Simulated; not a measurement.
System: Al2CdS4 (I-4, No. 82). Method: PBE-D4 (PAW).

Run with plane-wave cutoff 520 eV, scalar-relativistic PAW data made under PBE.

Computed at the level's own relaxed cell.

Problem. Predict the volume per atom, lattice constant a and lattice parameter c.

Solution. 
- volume per atom = 22.02 Å³/atom
- lattice constant a = 5.523 Å
- lattice parameter c = 10.109 Å

Note: the bulk modulus comes from volumes at which shape and atoms were relaxed.

Cost on a shared machine: around 50 core-minutes (rough).

The program is a first-principles code.
